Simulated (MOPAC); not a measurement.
# AlNH3Cl (SMILES [NH2][AlH][Cl]) at PM6

What is the vertical ionisation energy of AlNH3Cl at PM6? 

The calculation is run with MOPAC 23.2.5.

3 further runs of the same task are left out: 2 that didn't finish, 1 set aside as unsound or not needed.

## 1. The molecule

AlNH3Cl: 6 atoms, total charge 0, spin state singlet. SMILES: `[NH2][AlH][Cl]`. The shape was relaxed beforehand at PM6.

Bond lengths: N1–Al2 1.759 Å, Al2–Cl3 2.097 Å, N1–H4 1.020 Å, N1–H5 1.022 Å, Al2–H6 1.552 Å. Angles: N1–Al2–Cl3 113.5°, N1–Al2–H6 127.1°, Cl3–Al2–H6 119.3°, Al2–N1–H4 119.9°, Al2–N1–H5 118.2°, H4–N1–H5 110.3°.

## 2. The harmonic vibrations at PM6

calc.mop

```
FORCE THERMO(200,600,200) PM6 AUX(PRECISION=6) T=10M THREADS=1

[NH2][AlH][Cl]
N -0.535539 1 0.259414 1 -0.784514 1
Al 0.472981 1 -0.045112 1 0.623524 1
Cl 1.364615 1 -1.942744 1 0.618715 1
H -1.289474 1 0.944382 1 -0.731407 1
H -0.819975 1 -0.538615 1 -1.356682 1
H 0.813601 1 0.951059 1 1.763574 1
```

The run is started by

```sh
$ mopac calc.mop
```

calc.out:

```text
MOPAC v23.2.5
PM6 CALCULATION RESULTS
[...]
           Empirical Formula: H3 N Al Cl  =     6 atoms
      MOLECULAR POINT GROUP   :   C1
[...]
 DIPOLE           X         Y         Z       TOTAL
 POINT-CHG.    -1.374    -2.953    -0.757     3.344
 HYBRID        -0.346     0.575    -0.612     0.909
 SUM           -1.720    -2.377    -1.369     3.238
          GRADIENT NORM =   0.04782
[...]
          ZERO POINT ENERGY      21.065 KCAL/MOL
[...]
 FREQUENCY           178.61         N 1 -- Al2         +36.1% (336.6%)      0.7%
[...]
 FREQUENCY           317.54         N 1 -- H 4         +46.5% (127.7%)      1.3%
[...]
 FREQUENCY          1605.73         N 1 -- H 5         +49.2% ( 61.6%)      1.8%
[...]
 FREQUENCY          2624.88         Al2 -- H 6         +99.4% ( 99.9%)    100.0%
[...]
 FREQUENCY          2816.52         N 1 -- H 5         +58.9% ( 78.2%)     98.7%
[...]
 FREQUENCY          2832.66         N 1 -- H 4         +59.7% ( 76.4%)     97.9%
[...]
   TEMP. (K)   PARTITION FUNCTION   H.O.F.    ENTHALPY  HEAT CAPACITY ENTROPY
                                   KCAL/MOL   CAL/MOLE    CAL/K/MOL  CAL/K/MOL
 298.00  VIB.     0.2904D+01                  1101.3892     8.5633     5.8142
         ROT.     0.5406D+05                   888.2803     2.9808    24.6369
         INT.     0.1570D+06                  1989.6695    11.5441    30.4511
         TRA.     0.6848D+27                  1480.4672     4.9680    39.0306
         TOT.                      -25.368    3470.1367    16.5121    69.4817
 200.00  VIB.     0.1648D+01                   409.7957     5.4069     3.0419
         ROT.     0.2972D+05                   596.1613     2.9808    23.4482
[...]
           FORCE CONSTANT IN CARTESIAN COORDINATES (Millidynes/A)
    ATOM   CHEMICAL       X               Y               Z
   NUMBER   SYMBOL  FORCE CONSTANT  FORCE CONSTANT  FORCE CONSTANT
      1       N        7.671836        6.397030        1.113399
      2      Al        7.174355        5.996208        0.801318
      3      Cl        0.736903        3.321301        0.061846
      4       H        1.860169        3.078635        0.595490
      5       H        1.809480        3.401543        0.385143
      6       H        1.612764        2.589140        0.148486
[...]
 * JOB ENDED NORMALLY *
[...]
```

Run time: 0.16 s. Hardware: 1 thread of Arm Neoverse N1, shared host.

## 3. The doublet cation: a single-point energy at PM6

run.mop

```
PM6 UHF 1SCF DOUBLET DISP CHARGE=1 AUX(PRECISION=6) T=10M THREADS=1
PM6 energy

N     -0.535539 +1     0.259414 +1    -0.784514 +1
Al     0.472981 +1    -0.045112 +1     0.623524 +1
Cl     1.364615 +1    -1.942744 +1     0.618715 +1
H     -1.289474 +1     0.944382 +1    -0.731407 +1
H     -0.819975 +1    -0.538615 +1    -1.356682 +1
H      0.813601 +1     0.951059 +1     1.763574 +1
```

The run is started by

```sh
$ mopac run.mop
```

run.out:

```text
MOPAC v23.2.5
PM6 CALCULATION RESULTS

 *  PM6        - The PM6 Hamiltonian to be used
 *  DOUBLET    - SPIN STATE DEFINED AS A DOUBLET
 *  UHF        - UNRESTRICTED HARTREE-FOCK CALCULATION
 *
 *
 *
 *                 CHARGE ON SYSTEM = +1
 *
 *
 *
 *  1SCF       - DO 1 SCF AND THEN STOP
 *  THREADS=1  - MULTI-THREADING NOT USED
 *  AUX        - OUTPUT AUXILIARY INFORMATION
 *  DISP       - PRINT DISPERSION AND HYDROGEN BOND ENERGIES
PM6 UHF 1SCF DOUBLET DISP CHARGE=1 AUX(PRECISION=6) T=10M THREADS=1
 PM6 energy

   ATOM   CHEMICAL          X               Y               Z
  NUMBER   SYMBOL      (ANGSTROMS)     (ANGSTROMS)     (ANGSTROMS)

     1       N         -0.53553900  *   0.25941400  *  -0.78451400  *
     2      Al          0.47298100  *  -0.04511200  *   0.62352400  *
     3      Cl          1.36461500  *  -1.94274400  *   0.61871500  *
     4       H         -1.28947400  *   0.94438200  *  -0.73140700  *
     5       H         -0.81997500  *  -0.53861500  *  -1.35668200  *
     6       H          0.81360100  *   0.95105900  *   1.76357400  *

          CARTESIAN COORDINATES

    NO.       ATOM           X           Y           Z

     1         N         -0.5355      0.2594     -0.7845
     2        Al          0.4730     -0.0451      0.6235
     3        Cl          1.3646     -1.9427      0.6187
     4         H         -1.2895      0.9444     -0.7314
     5         H         -0.8200     -0.5386     -1.3567
     6         H          0.8136      0.9511      1.7636

           Empirical Formula: H3 N Al Cl  =     6 atoms

      MOLECULAR POINT GROUP   :   C1

 DOUBLET STATE CALCULATION

          UHF CALCULATION, NO. OF ALPHA ELECTRONS =    9
                           NO. OF BETA  ELECTRONS =    8

 -------------------------------------------------------------------------------
 PM6 UHF 1SCF DOUBLET DISP CHARGE=1 AUX(PRECISION=6) T=10M THREADS=1
 PM6 energy

     1SCF WAS SPECIFIED, SO BFGS WAS NOT USED
     SCF FIELD WAS ACHIEVED

                              PM6 CALCULATION

          FINAL HEAT OF FORMATION =        195.55418 KCAL/MOL =     818.19867 KJ/MOL

          TOTAL ENERGY            =     -11935.35641 KCAL/MOL = ELECTRONIC ENERGY + CORE-CORE REPULSION
          ENERGY OF ATOMS         =      12130.91058 KCAL/MOL
                              SUM =        195.55418 KCAL/MOL
          DISPERSION ENERGY       =          0.00000 KCAL/MOL
                              SUM =        195.55418 KCAL/MOL = FINAL HEAT OF FORMATION

          TOTAL ENERGY            =       -517.56604 EV
          ELECTRONIC ENERGY       =      -1163.88507 EV
          CORE-CORE REPULSION     =        646.31903 EV
          COSMO AREA              =        106.47 SQUARE ANGSTROMS
          COSMO VOLUME            =         93.51 CUBIC ANGSTROMS

          IONIZATION POTENTIAL    =         15.530351 EV
          ALPHA SOMO LUMO (EV)    =        -15.580 -4.620
          BETA  SOMO LUMO (EV)    =        -15.530 -9.115
          NO. OF ALPHA ELECTRONS  =          9
          NO. OF BETA  ELECTRONS  =          8
          MOLECULAR WEIGHT        =         79.4649         POINT GROUP:  C1

          MOLECULAR DIMENSIONS (Angstroms)

            Atom       Atom       Distance
            H     4   Cl     3     4.14759
            H     6    H     5     3.68442
            H     4    N     1     0.30147

          SCF CALCULATIONS        =          1

          WALL-CLOCK TIME         =      0.016 SECONDS
          COMPUTATION TIME        =      0.017 SECONDS

   ATOM   CHEMICAL          X               Y               Z
  NUMBER   SYMBOL      (ANGSTROMS)     (ANGSTROMS)     (ANGSTROMS)

     1       N         -0.53553900  *   0.25941400  *  -0.78451400  *
     2      Al          0.47298100  *  -0.04511200  *   0.62352400  *
     3      Cl          1.36461500  *  -1.94274400  *   0.61871500  *
     4       H         -1.28947400  *   0.94438200  *  -0.73140700  *
     5       H         -0.81997500  *  -0.53861500  *  -1.35668200  *
     6       H          0.81360100  *   0.95105900  *   1.76357400  *

                             CARTESIAN COORDINATES

   1    N       -0.535539000     0.259414000    -0.784514000
   2   Al        0.472981000    -0.045112000     0.623524000
   3   Cl        1.364615000    -1.942744000     0.618715000
   4    H       -1.289474000     0.944382000    -0.731407000
   5    H       -0.819975000    -0.538615000    -1.356682000
   6    H        0.813601000     0.951059000     1.763574000

           Empirical Formula: H3 N Al Cl  =     6 atoms

      MOLECULAR POINT GROUP   :   C1

          ALPHA EIGENVALUES
 -38.82824 -30.61358 -25.29835 -23.97616 -21.33596 -19.39968 -17.52482 -15.80420
 -15.58016  -4.62036  -4.33314  -2.71212  -1.57473  -1.07101   0.19872  83.02040
  83.31767  84.89115  84.96963  85.42014  91.96371  92.72819  93.36489  93.99692
  95.01981

           BETA EIGENVALUES
 -36.68867 -30.42645 -24.63200 -23.16116 -19.36771 -17.48329 -15.71592 -15.53035
  -9.11527  -4.19112  -3.82637  -2.58209  -1.26342  -0.67830   0.31395  83.04960
  83.29620  84.92297  84.98920  85.43813  91.94331  92.70729  93.24495  94.00944
  94.90408

              NET ATOMIC CHARGES AND DIPOLE CONTRIBUTIONS

  ATOM NO.   TYPE          CHARGE      No. of ELECS.   s-Pop       p-Pop       d-Pop
    1          N          -0.041994        5.0420     1.50300     3.53899
    2         Al           0.712441        2.2876     0.95616     1.28277     0.04862
    3         Cl          -0.232694        7.2327     1.99062     5.23783     0.00424
    4          H           0.276692        0.7233     0.72331
    5          H           0.283808        0.7162     0.71619
    6          H           0.001746        0.9983     0.99825
 DIPOLE           X         Y         Z       TOTAL
 POINT-CHG.    -5.787     6.428    -2.865     9.111
 HYBRID        -0.517    -0.479    -0.771     1.045
 SUM           -6.304     5.949    -3.636     9.399

          ATOMIC ORBITAL ELECTRON POPULATIONS

     Atom    s        px        py        pz      x^2-y^2     xz        z^2       yz        xy
    1  N   1.50300   1.19513   1.16433   1.17953
    2 Al   0.95616   0.25141   0.55166   0.47971   0.00737   0.01189   0.00874   0.01255   0.00807
    3 Cl   1.99062   1.78636   1.49972   1.95175   0.00123   0.00020   0.00073   0.00050   0.00159
    4  H   0.72331
    5  H   0.71619
    6  H   0.99825

                    (SZ)    =    0.500000
                    (S**2)  =    0.758838

          ATOMIC ORBITAL SPIN POPULATIONS

    Atom   Total    s     px     py     pz   x^2-y^2  xz     z^2    yz     xy
         Atomic
    1  N  1.0790  0.072  0.343  0.243  0.422
    2 Al -0.0264 -0.010  0.008 -0.004 -0.023  0.001  0.000  0.001  0.000 -0.000
    3 Cl  0.0396  0.000  0.040  0.001 -0.002  0.000 -0.000 -0.000 -0.000 -0.000
    4  H -0.0469 -0.047
    5  H -0.0461 -0.046
    6  H  0.0008  0.001

 *                    *
 * JOB ENDED NORMALLY *
 *                    *

 TOTAL JOB TIME:             0.02 SECONDS

 == MOPAC DONE ==
```

Wall time 0.04 s (1 thread of Arm Neoverse N1, shared host).

## 4. What came out

At PM6:

```
                                          quantity           value
                     run 2, PM6: heat of formation  -25.4 kcal/mol
            run 2, PM6: lowest harmonic wavenumber        179 cm⁻¹
           run 2, PM6: highest harmonic wavenumber       2833 cm⁻¹
                     run 2, PM6: zero-point energy     88.1 kJ/mol
                      doublet cation: total energy    -19.02020 Eh
        doublet cation: HOMO energy (over α and β)       -15.53 eV
        doublet cation: LUMO energy (over α and β)        -9.12 eV
                 doublet cation: heat of formation  195.6 kcal/mol
                              doublet cation: ⟨S²⟩           0.759
vertical ionisation energy (to the doublet cation)        9.580 eV
```

What this shows: The vertical ionisation energy comes to 9.58 eV (924 kJ/mol). All 12 modes (run 2, PM6) are real, so the shape is a minimum at this level.
